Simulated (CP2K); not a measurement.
**CH5OSi (SMILES [CH2][SiH2]O): AM1**

What is the vertical doublet–quartet gap of CH5OSi at AM1? 

The calculation is run with CP2K 2026.2.

1 further run of the same task is left out (set aside as unsound or not needed).

### Step 1. The structure to begin with

CH5OSi: 8 atoms, total charge 0, spin state doublet. As SMILES, `[CH2][SiH2]O`. The coordinates come from a PBE0-D4/def2-TZVP relaxation. This is one conformer, not always the lowest.

Bond lengths: C1–Si2 1.840 Å, Si2–O3 1.650 Å, C1–H4 1.086 Å, C1–H5 1.087 Å, Si2–H6 1.485 Å, Si2–H7 1.490 Å, O3–H8 0.958 Å. Angles: C1–Si2–O3 112.2°, C1–Si2–H6 111.4°, C1–Si2–H7 108.0°, O3–Si2–H6 104.2°, O3–Si2–H7 111.6°, Si2–C1–H4 122.8°, Si2–C1–H5 122.5°, Si2–O3–H8 117.1°, H6–Si2–H7 109.4°, H4–C1–H5 114.6°.

### Step 2. A single-point energy at AM1

qs.inp reads:

```
&GLOBAL
  PROJECT_NAME qs
  RUN_TYPE ENERGY
  PRINT_LEVEL MEDIUM
&END GLOBAL

&FORCE_EVAL
  METHOD QS
  &DFT
    MULTIPLICITY 2
    UKS T
    &QS
      METHOD AM1
      EPS_DEFAULT 1.0E-10
      &SE
        &COULOMB
          CUTOFF [angstrom] 50
          RC_RANGE [angstrom] 0
        &END COULOMB
        &EXCHANGE
          CUTOFF [angstrom] 50
          RC_RANGE [angstrom] 0
        &END EXCHANGE
      &END SE
    &END QS
    # isolated system
    &POISSON
      PERIODIC NONE
      POISSON_SOLVER ANALYTIC
    &END POISSON
    &SCF
      SCF_GUESS ATOMIC
      EPS_SCF 1.0E-07
      MAX_SCF 100
      ADDED_MOS 4
      &DIAGONALIZATION
        ALGORITHM STANDARD
      &END DIAGONALIZATION
      &MIXING
        METHOD DIRECT_P_MIXING
        ALPHA 0.4
      &END MIXING
    &END SCF
    &PRINT
      &MOMENTS
        PERIODIC F
        REFERENCE COM
        MAX_MOMENT 1
      &END MOMENTS
      &MO ON
        ENERGIES T
        OCCUPATION_NUMBERS T
        NDIGITS 6
        &EACH
          QS_SCF 0
        &END EACH
        ADD_LAST NUMERIC
      &END MO
      &HIRSHFELD OFF
      &END HIRSHFELD
    &END PRINT
  &END DFT
  &SUBSYS
    &CELL
      ABC 13.2 12.7 13.4
      PERIODIC NONE
    &END CELL
    &COORD
      C     -0.861500     0.517800    -0.791400
      Si     0.654000    -0.005200     0.111100
      O      0.302800    -0.724400     1.554400
      H     -0.970800     0.416800    -1.867000
      H     -1.703100     0.991500    -0.293300
      H      1.495600     1.161100     0.480600
      H      1.431000    -0.912300    -0.779800
      H     -0.255800    -1.502300     1.529400
    &END COORD
    &TOPOLOGY
      &CENTER_COORDINATES
      &END CENTER_COORDINATES
    &END TOPOLOGY
  &END SUBSYS
&END FORCE_EVAL
```

Started as:

```console
$ OMP_NUM_THREADS=1 cp2k.psmp -i qs.inp > qs.out 2>&1
```

The log of the run:

```text
CP2K| version string:                                       CP2K version 2026.2
[...]
 GLOBAL| Method name                                                        CP2K
[...]
 GLOBAL| Run type                                                         ENERGY
[...]
                             - Atoms:                                          8
[...]
                             - Spherical basis functions:                     17
[...]
 Number of electrons:                                                         10
[...]
     1 P_Mix/Diag. 0.40E+00    0.0     0.41686741       -17.6821423037 -1.77E+01
[...]
    25 DIIS/Diag.  0.60E-07    0.0     0.00000008       -22.0729476138 -1.07E-13
  *** SCF run converged in    25 steps ***
  Core-core repulsion energy [eV]:                            877.11230205835602
  Core Hamiltonian energy [eV]:                              -961.62343416070189
  Two-electron integral energy [eV]:                        -1032.24863652493082
  Electronic energy [eV]:                                   -1477.74775242316741
  Total energy [eV]:                                         -600.63545036481128
  Atomic reference energy [eV]:                               598.88942145257533
  Heat of formation [kcal/mol]:                               -40.26438643663714
[...]
 SE_DIPOLE| Moment [Debye]          0.76587035       0.57599434       1.02114231
 SE_DIPOLE| Derivative [a.u.]       0.00000000       0.00000000       0.00000000
 ENERGY| Total FORCE_EVAL ( QS ) energy [hartree]            -22.072947613801514
[...]
```

Wall time 0.48 s (1 thread of Arm Neoverse N1, shared host); peak memory 0.14 GiB.

### Step 3. The quartet

mol.inp reads:

```
&FORCE_EVAL
  METHOD QS
  &DFT
    CHARGE 0
    MULTIPLICITY 4
    UKS T
    &QS
      METHOD AM1
      EPS_DEFAULT 1.0E-10
      &SE
        &COULOMB
          CUTOFF [angstrom] 50
          RC_RANGE [angstrom] 0
        &END
        &EXCHANGE
          CUTOFF [angstrom] 50
          RC_RANGE [angstrom] 0
        &END
      &END
    &END
    &POISSON
      PERIODIC NONE
      POISSON_SOLVER ANALYTIC
    &END
    &SCF
      SCF_GUESS ATOMIC
      EPS_SCF 1.0E-07
      MAX_SCF 100
      ADDED_MOS 4
      &DIAGONALIZATION
        ALGORITHM STANDARD
      &END
      &MIXING
        METHOD DIRECT_P_MIXING
        ALPHA 0.4
      &END
    &END
    &PRINT
      &MOMENTS
        PERIODIC F
        REFERENCE COM
        MAX_MOMENT 1
      &END
      &MO ON
        ENERGIES T
        OCCUPATION_NUMBERS T
        NDIGITS 6
        &EACH
          QS_SCF 0
        &END
        ADD_LAST NUMERIC
      &END
      &HIRSHFELD OFF
      &END
    &END
  &END
  &SUBSYS
    &CELL
      ABC [angstrom] 13.2 12.7 13.4
      PERIODIC NONE
    &END
    &COORD
      C     -0.861500     0.517800    -0.791400
      Si     0.654000    -0.005200     0.111100
      O      0.302800    -0.724400     1.554400
      H     -0.970800     0.416800    -1.867000
      H     -1.703100     0.991500    -0.293300
      H      1.495600     1.161100     0.480600
      H      1.431000    -0.912300    -0.779800
      H     -0.255800    -1.502300     1.529400
    &END
    &TOPOLOGY
      &CENTER_COORDINATES
      &END
    &END
  &END
&END

&GLOBAL
  PROJECT mol
  RUN_TYPE ENERGY
  PRINT_LEVEL MEDIUM
&END
```

Started as:

```console
$ OMP_NUM_THREADS=1 cp2k.psmp -i mol.inp -o mol.out
```

The log of the run:

```text
CP2K| version string:                                       CP2K version 2026.2
[...]
 GLOBAL| Method name                                                        CP2K
[...]
 GLOBAL| Run type                                                         ENERGY
[...]
                             - Atoms:                                          8
[...]
                             - Spherical basis functions:                     17
[...]
 Number of electrons:                                                         11
[...]
     1 P_Mix/Diag. 0.40E+00    0.0     0.41456284       -17.6821423037 -1.77E+01
[...]
    76 DIIS/Diag.  0.11E-06    0.0     0.00000010       -21.9187767723 -8.17E-14
  *** SCF run converged in    76 steps ***
  Core-core repulsion energy [eV]:                            877.11230205835602
  Core Hamiltonian energy [eV]:                              -932.97306198900696
  Two-electron integral energy [eV]:                        -1081.15897697416744
  Electronic energy [eV]:                                   -1473.55255047609080
  Total energy [eV]:                                         -596.44024841773467
  Atomic reference energy [eV]:                               598.88942145257533
  Heat of formation [kcal/mol]:                                56.47927639338172
[...]
 SE_DIPOLE| Moment [Debye]          0.86196456       1.45385400      -0.36150757
 SE_DIPOLE| Derivative [a.u.]       0.00000000       0.00000000       0.00000000
 ENERGY| Total FORCE_EVAL ( QS ) energy [hartree]            -21.918776772318719
[...]
```

Wall time 0.66 s (1 thread of Arm Neoverse N1, shared host); peak memory 0.14 GiB.

### Step 4. Summary of results

At AM1:

| quantity | value |
| --- | --- |
| doublet: total energy | -22.07295 Eh |
| doublet: dipole moment | 1.40 D |
| doublet: HOMO energy (highest over α and β) | -10.12 eV |
| doublet: LUMO energy (lowest over α and β) | 0.34 eV |
| doublet: heat of formation | -40.3 kcal/mol |
| quartet: total energy | -21.91878 Eh |
| quartet: dipole moment | 1.73 D |
| quartet: HOMO energy (highest over α and β) | -7.20 eV |
| quartet: LUMO energy (lowest over α and β) | -2.32 eV |
| quartet: heat of formation | 56.5 kcal/mol |
| vertical energy of the quartet above the doublet | 4.195 eV |

In words: At this shape the quartet lies 4.20 eV (97 kcal/mol) above the doublet.
